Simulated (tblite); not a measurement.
CCl4, charge -1, doublet, at the geometry of the source list (a state made from the parent by changing its charge; the spin is typed, not shown lowest); IPEA1-xTB (tblite).

The tblite input:
```
$ tblite run mol.xyz --method ipea1 --charge -1 --spin 1 --json tblite.json --no-restart

# file mol.xyz
5

Cl     1.34770000    -1.14200000    -0.09100000
C      0.00000000     0.00000000     0.00000000
Cl     0.62720000     1.65390000    -0.00550000
Cl    -1.06420000    -0.23160000    -1.39380000
Cl    -0.91080000    -0.28030000     1.49020000
```

What the program printed (banner, timings and long lists left out):

```
xTB calculator
 | screened Coulomb repulsion
 | Coulomb electrostatics
 |  * isotropic Klopman-Ohno-Mataga-Nishimoto electrostatics
 |  * onsite third-order electrostatics
 | DFT-D3(BJ) dispersion correction

halogen bonding energy    0.0000000000000E+00 Eh
repulsion energy          3.1598362275628E-02 Eh
dispersion energy        -2.8740442290891E-03 Eh
number of electrons       3.3000000000000E+01 e
integral cutoff           4.0000000000000E+01 bohr

------------------------------------------------------------
  cycle        total energy    energy error   density error
------------------------------------------------------------
      1     -19.51071512309  -1.9539439E+01   4.1121269E-01
      2     -19.74822314981  -2.3750803E-01   3.5814454E-01
      3     -20.05411654175  -3.0589339E-01   1.2060687E-01
      4     -20.05438055184  -2.6401009E-04   5.5964689E-02
      5     -20.06537620485  -1.0995653E-02   3.0583739E-03
      6     -20.06538708004  -1.0875188E-05   1.8311164E-03
      7     -20.06539655184  -9.4718025E-06   3.5112319E-05
      8     -20.06539655301  -1.1726549E-09   2.9703848E-05
      9     -20.06539655604  -3.0257219E-09   1.2459396E-07
------------------------------------------------------------

electronic energy        -2.0094120874087E+01 Eh
total energy             -2.0065396556040E+01 Eh

Post processing:
 | Mayer-Wiberg bond orders

[Info] JSON dump of results written to 'tblite.json'
```
